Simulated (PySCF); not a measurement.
# BSiH3 (SMILES B[SiH]): FCI/STO-3G

What is the energy change on altering one bond length of BSiH3 at FCI/STO-3G? The job is set up through a Python script.

The results are computed with PySCF 2.14.0.

13 further runs of the same task are left out: 1 that didn't finish, 12 set aside as unsound or not needed.

## Step 1: The structure to begin with

The species is BSiH3 (5 atoms), meant as a triplet with charge 0. SMILES: `B[SiH]`. The shape is that of a GFN2-xTB optimisation.

Bond lengths: B1–Si2 1.878 Å, B1–H3 1.179 Å, B1–H4 1.176 Å, Si2–H5 1.476 Å. Angles: B1–Si2–H5 134.9°, Si2–B1–H3 120.6°, Si2–B1–H4 121.0°, H3–B1–H4 118.4°.

## Step 2: A single-point energy at FCI/STO-3G

Input file job.py:

```python
# B[SiH]
from pyscf import gto, scf, mcscf

mol = gto.M(
    atom='''
B     -0.206730    -0.708170     0.126670
Si     0.760780     0.829450    -0.350440
H     -1.303690    -0.620750     0.549520
H      0.263590    -1.779740     0.010050
H      0.486040     2.279200    -0.335800
''',
    max_memory=1860,
    spin=2,
    basis='sto-3g',
    verbose=3,
    charge=0,
)

myscf = scf.ROHF(mol)
myscf.conv_tol = 1e-10
myscf.kernel()
if not myscf.converged:
    myscf = myscf.newton().run(myscf.mo_coeff, myscf.mo_occ)

cas = mcscf.CASCI(myscf, myscf.mo_coeff.shape[-1] - 6, (mol.nelec[0] - 6, mol.nelec[1] - 6))  # full CI above the frozen core
cas.fix_spin_(ss=2.0)
cas.kernel()
e_tot = cas.e_tot
print(f'total energy: {e_tot:.8f} hartree')
```

Launch:

```sh
OMP_NUM_THREADS=1 python job.py
```

The log of the run:

```text
converged SCF energy = -311.593524460988
CASCI E = -311.680782561513  E(CI) = -18.1102188785940  S^2 = 2.0000000
total energy: -311.68078256 hartree
```

Run time: 2.6 s. Hardware: 1 thread of Arm Neoverse V2, shared host; peak memory 0.15 GiB.

## Step 3: The distorted shape, same level

Input file calc.py:

```python
from pyscf import gto, scf, mcscf

mol = gto.M(
    atom='''
B      1.267719    -1.470409    -0.399893
Si     3.096048     1.435272    -1.301500
H     -2.463617    -1.173047     1.038442
H      2.156495    -3.495383    -0.620272
H      2.576865     4.174902    -1.273834
''',
    unit='bohr',
    spin=2,
    max_memory=1860,
    verbose=4,
    basis='sto-3g',
)

calc0 = scf.ROHF(mol)
calc0.conv_tol = 1e-10
calc0.kernel()
if not calc0.converged:
    calc0 = calc0.newton().run(calc0.mo_coeff, calc0.mo_occ)

cas = mcscf.CASCI(calc0, calc0.mo_coeff.shape[-1] - 6, (mol.nelec[0] - 6, mol.nelec[1] - 6))  # full CI above the frozen core
cas.fix_spin_(ss=2.0)
cas.kernel()
etot = cas.e_tot
print('E(%s) = %.9f' % ('FCI', etot))
```

Launch:

```sh
OMP_NUM_THREADS=1 python calc.py
```

The log of the run:

```text
PySCF version 2.14.0

[INPUT] num. atoms = 5
[INPUT] num. electrons = 22
[INPUT] charge = 0
[INPUT] spin (= nelec alpha-beta = 2S) = 2
[INPUT] symmetry False subgroup None
[INPUT] Mole.unit = bohr
[INPUT] Symbol           X                Y                Z      unit          X                Y                Z       unit  Magmom
[INPUT]  1 B      0.670848004650  -0.778106933532  -0.211614262406 AA    1.267719000000  -1.470409000000  -0.399893000000 Bohr   0.0
[INPUT]  2 Si     1.638358045514   0.759513233872  -0.688724140012 AA    3.096048000000   1.435272000000  -1.301500000000 Bohr   0.0
[INPUT]  3 H     -1.303689972835  -0.620749739738   0.549519841262 AA   -2.463617000000  -1.173047000000   1.038442000000 Bohr   0.0
[INPUT]  4 H      1.141168009463  -1.849677027037  -0.328233806972 AA    2.156495000000  -3.495383000000  -0.620272000000 Bohr   0.0
[INPUT]  5 H      1.363618233617   2.209262996224  -0.674083923295 AA    2.576865000000   4.174902000000  -1.273834000000 Bohr   0.0

nuclear repulsion = 34.429568571215
number of shells = 11
number of NR pGTOs = 51
number of NR cGTOs = 17
basis = sto-3g
ecp = {}

******** <class 'pyscf.scf.rohf.ROHF'> ********
method = ROHF
initial guess = minao
damping factor = 0
level_shift factor = 0
DIIS = <class 'pyscf.scf.diis.CDIIS'>
diis_start_cycle = 1
diis_space = 8
diis_damp = 0
SCF conv_tol = 1e-10
SCF conv_tol_grad = None
SCF max_cycles = 50
direct_scf = True
direct_scf_tol = 1e-13
num. doubly occ = 10  num. singly occ = 2
Set gradient conv threshold to 1e-05
init E= -310.968516090827
  HOMO = -0.027528588208382  LUMO = 0.154493201113299  gap/eV = 4.95307
cycle= 1 E= -311.336587997381  delta_E= -0.368  |g|= 0.183  |ddm|= 1.85
  HOMO = -0.0332682192080683  LUMO = 0.277151261453096  gap/eV = 8.44694
cycle= 2 E= -311.363187009488  delta_E= -0.0266  |g|= 0.0897  |ddm|= 0.54
  HOMO = 0.00555351392395298  LUMO = 0.278837614883202  gap/eV = 7.43644
cycle= 3 E= -311.374462935249  delta_E= -0.0113  |g|= 0.0506  |ddm|= 0.32
  HOMO = -0.00406964260712261  LUMO = 0.292139729219786  gap/eV = 8.06027
cycle= 4 E= -311.381052291116  delta_E= -0.00659  |g|= 0.0332  |ddm|= 0.181
  HOMO = -0.00515043190508568  LUMO = 0.288812431478977  gap/eV = 7.99914
cycle= 5 E= -311.383979097543  delta_E= -0.00293  |g|= 0.0259  |ddm|= 0.0985
  HOMO = -0.00633064399602601  LUMO = 0.28852319449662  gap/eV = 8.02338
cycle= 6 E= -311.385908916036  delta_E= -0.00193  |g|= 0.025  |ddm|= 0.383
  HOMO = -0.00149369911725894  LUMO = 0.283442511877411  gap/eV = 7.75351
cycle= 7 E= -311.385932796462  delta_E= -2.39e-05  |g|= 0.0182  |ddm|= 0.308
  HOMO = -0.00182843200334315  LUMO = 0.282541945248334  gap/eV = 7.73811
cycle= 8 E= -311.387850256587  delta_E= -0.00192  |g|= 0.00429  |ddm|= 0.193
  HOMO = 8.83831670897006e-05  LUMO = 0.281049425347291  gap/eV = 7.64534
cycle= 9 E= -311.387884098567  delta_E= -3.38e-05  |g|= 0.00211  |ddm|= 0.0141
  HOMO = 0.000188488003516007  LUMO = 0.280896253656065  gap/eV = 7.63845
cycle= 10 E= -311.387898912234  delta_E= -1.48e-05  |g|= 0.000377  |ddm|= 0.0114
  HOMO = 0.000204897315133734  LUMO = 0.280894827425237  gap/eV = 7.63796
cycle= 11 E= -311.387899394539  delta_E= -4.82e-07  |g|= 7.13e-05  |ddm|= 0.0029
  HOMO = 0.000213863615114218  LUMO = 0.280887997344204  gap/eV = 7.63753
cycle= 12 E= -311.387899414843  delta_E= -2.03e-08  |g|= 1.19e-05  |ddm|= 0.000585
  HOMO = 0.00021620729564753  LUMO = 0.280887877575901  gap/eV = 7.63747
cycle= 13 E= -311.387899415105  delta_E= -2.62e-10  |g|= 6.31e-06  |ddm|= 0.000122
  HOMO = 0.000215502421024083  LUMO = 0.280887666956135  gap/eV = 7.63748
cycle= 14 E= -311.387899415277  delta_E= -1.71e-10  |g|= 1.43e-06  |ddm|= 5.93e-05
  HOMO = 0.000215949700644091  LUMO = 0.280887435868926  gap/eV = 7.63746
cycle= 15 E= -311.387899415285  delta_E= -8.47e-12  |g|= 2.48e-07  |ddm|= 9.03e-06
  HOMO = 0.000216007206581992  LUMO = 0.280887474870478  gap/eV = 7.63746
Extra cycle  E= -311.387899415285  delta_E= 3.98e-13  |g|= 1.02e-07  |ddm|= 9.82e-07
converged SCF energy = -311.387899415285

******** <class 'pyscf.mcscf.casci.CASCI'> ********
CAS (6e+4e, 11o), ncore = 6, nvir = 0
natorb = False
canonicalization = True
sorting_mo_energy = False
******** <class 'pyscf.fci.addons.SpinPenaltyFCISolver'> ********
max. cycles = 200
conv_tol = 1e-08
davidson only = True
linear dependence = 1e-12
level shift = 0.001
max iter space = 12
nroots = 1
pspace_size = 400
spin = None
Density matrix diagonal elements [1.97377032 1.97010705 1.96059383 1.71173711 1.03902178 0.9626062
 0.24964838 0.05230862 0.04080767 0.01971584 0.0196832 ]
CASCI converged
CASCI E = -311.542809062400  E(CI) = -17.0936955426042  S^2 = 2.0000000
E(FCI) = -311.542809062
```

Wall time 4.2 s (1 thread of Arm Neoverse V2, shared host); peak memory 0.15 GiB.

## Step 4: Outcome

Level: FCI/STO-3G, 6 core orbitals frozen.

| quantity | value |
| --- | --- |
| first shape: total energy | -311.68078 Eh |
| first shape: dipole moment (Hartree–Fock density) | 1.20 D |
| first shape: correlation energy (6 core orbitals frozen) | -87.3 mEh |
| distorted shape: total energy | -311.54281 Eh |
| distorted shape: dipole moment (Hartree–Fock density) | 2.53 D |
| distorted shape: correlation energy (6 core orbitals frozen) | -154.9 mEh |
| energy change with the B1–H3 bond stretched from 1.179 to 2.122 Å | 3.754 eV |

**Reading.** With the B1–H3 bond stretched from 1.179 to 2.122 Å the energy rises by 3.75 eV (87 kcal/mol). The first shape isn't relaxed at this level, so the change isn't measured from a minimum. The minimal basis adds a large error of its own.
